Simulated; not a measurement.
Job for the program: U-B3LYP/cc-pV(T+d)Z on SO, 2S+1 = 3, a point of a bond scan (R = 5.960 Å). Files ending in .json are basis or fitting sets from the Basis Set Exchange.

Input:
```yaml
crystal:
  periodic: [false, false, false]
  atoms:
    - {symbol: S, position_ang: [-0.00000000, -0.00000000, -0.49664829]}
    - {symbol: O, position_ang: [0.00000000, 0.00000000, 5.46313123]}
basis:
  gaussian:
    orbitals: cc-pV_T+d_Z.json
hamiltonian:
  xc: {name: B3LYP}
magnetization: {spin_polarized: true, initial_magnetization: 2}
```

Q: Predict the final total energy.

A: -473.2179 hartree. Its determinant has ⟨S²⟩ = 3.01, a mixture of spin states.

Q: How many basis functions does it have, and what does it roughly cost on one machine?

A: 69 functions; very roughly 17 core-seconds.
